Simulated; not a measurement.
Harmonic frequencies (cm⁻¹) at PBE0-D4/def2-TZVP from the program: 183, 265, 562, 615, 924, 961, 1019, 1022, 1046, 1152, 1268, 1315, 1413, 1444, 1486, 1735, 3028, 3064, 3160, 3173, 3260.

Each molecule was computed in one conformer, which needn't be the lowest.

**Question.** Which molecule is it?
A. `FC1(F)CC1`
B. `C=CCF`
C. `FCC=C(F)F`
D. `C=C(C)F`

**Answer.** B.

Wall-clock times of runs on species here: PBE0-D4/def2-TZVP vibrational analysis (4 runs), 53 s to 2.3 min each. They ran on 2 to 4 threads of various AMD EPYC, Arm Neoverse and Intel Xeon processors (where recorded). Some shared hosts; development build.
